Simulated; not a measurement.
# PH− (doublet): inputs that go wrong at distance P1–H2 = 1.443 Å

3 inputs are run for PH− (doublet) as typed; the log has to tell whether the result can be used and what must change.

The runs use an electronic-structure code, Gaussian basis; the settings change from run to run.

20 further runs of the same task are left out: 1 for a known fault of the program, 16 that didn't finish, 3 set aside as unsound or not needed.

### Step 1. The geometry

The geometry derives from a PBE0/def2-TZVPD stationary point (not a proven minimum). One bond is set to the value named and the two fragments are kept rigid.

2 atoms, charge -1, spin multiplicity 2.

Atoms are counted from 1 here; the program's logs count them from 0.

Bond lengths: P1–H2 1.443 Å.

### Step 2. Attempt 1

File in.yaml:

```yaml
crystal:
  periodic: [false, false, false]
  atoms:
    - {symbol: P, position_ang: [0.000000, 0.000000, 0.000000]}
    - {symbol: H, position_ang: [0.000000, 0.000000, 1.442600]}
basis:
  gaussian: {orbitals: "6-31++G**"}
total_charge: -1
magnetization: {spin_polarized: false, initial_magnetization: 1}
correlation: {method: fic_mrcisd_q, electrons: outside_noble_gas, active_space: {window: {electrons: 3, orbitals: 3}, states: [{multiplicity: 2, weights: [1, 1]}], root: 5}}
scf: {lower_state_search: off}
```

The run is started by

```sh
> dft run in.yaml --threads 1 --pin off --events-out ev --progress --plain --max-ram 2393MiB
```

Standard output:

```text
Error: the active space averages no state 5, counted from zero
```

Run time: 0.03 s. Hardware: 1 thread of Arm Neoverse V2, shared host.

Diagnosis: The run was refused. The root asked for lies beyond the states averaged. To mend it, average more states or name a lower root.

### Step 3. Attempt 2

File in.yaml:

```yaml
crystal:
  periodic: [false, false, false]
  atoms:
    - {symbol: P, position_ang: [0.000000, 0.000000, 0.000000]}
    - {symbol: H, position_ang: [0.000000, 0.000000, 1.442600]}
basis:
  gaussian: {orbitals: "6-31++G**"}
total_charge: -1
magnetization: {spin_polarized: false, initial_magnetization: 1}
hamiltonian: {pseudopotentials: {relativity: scalar}}
correlation: {method: ccsd(t), electrons: valence, diis_vectors: 12}
scf: {lower_state_search: off}
```

The command is unchanged.

Standard output:

```text
Error: YAML parse error: error: line 11 column 23: unknown variant `ccsd(t)`, expected one of mp2, rpa, ccsd, ccsd_t, bccd, bccd_t, ccsdt, ccsdt_q, ccsdt_q_b, ccsdtq, fci, sc_nevpt2, fic_nevpt4_sd, fic_mrcisd_q, fic_mrcisd_q_relaxed
  --> <input>:11:23
   |
 9 | magnetization: {spin_polarized: false, initial_magnetization: 1}
10 | hamiltonian: {pseudopotentials: {relativity: scalar}}
11 | correlation: {method: ccsd(t), electrons: valence, diis_vectors: 12}
   |                       ^ unknown variant `ccsd(t)`, expected one of mp2, rpa, ccsd, ccsd_t, bccd, bccd_t, ccsdt, ccsdt_q, ccsdt_q_b, ccsdtq, fci, sc_nevpt2, fic_nevpt4_sd, fic_mrcisd_q, fic_mrcisd_q_relaxed
12 | scf: {lower_state_search: off}
   |
```

It took 0.03 s on 1 thread of Arm Neoverse V2, shared host.

What is wrong: The run was refused. The method's name isn't one that the program knows. To mend it, name one from the list in the message.

### Step 4. Attempt 3

File in.yaml:

```yaml
crystal:
  periodic: [false, false, false]
  atoms:
    - {symbol: P, position_ang: [0.000000, 0.000000, 0.000000]}
    - {symbol: H, position_ang: [0.000000, 0.000000, 1.442600]}
basis:
  gaussian: {orbitals: "6-31++G**"}
total_charge: -1
magnetization: {spin_polarized: false, initial_magnetization: 1}
correlation: {method: sc_nevpt2, electrons: outside_noble_gas, active_space: {window: {electrons: 3, orbitals: 3}, states: [{multiplicity: 2, weights: [1, 1]}], root: 5}}
scf: {lower_state_search: light}
```

The command is unchanged.

Standard output:

```text
Error: the active space averages no state 5, counted from zero
```

Wall time 0.03 s (1 thread of Arm Neoverse V2, shared host).

What is wrong: The run was refused. The root asked for lies beyond the states averaged. To mend it, average more states or name a lower root.

### Step 5. Summary

| attempt | level | ended | cause | time |
| --- | --- | --- | --- | --- |
| 1 | MRCISD+Q(3,3)/6-31++G** | refused | the root asked for lies beyond the states averaged | 0.03 s |
| 2 | 'ccsd(t)'/6-31++G** | refused | the method's name isn't one that the program knows | 0.03 s |
| 3 | NEVPT2(3,3)/6-31++G** | refused | the root asked for lies beyond the states averaged | 0.03 s |

3 refused.
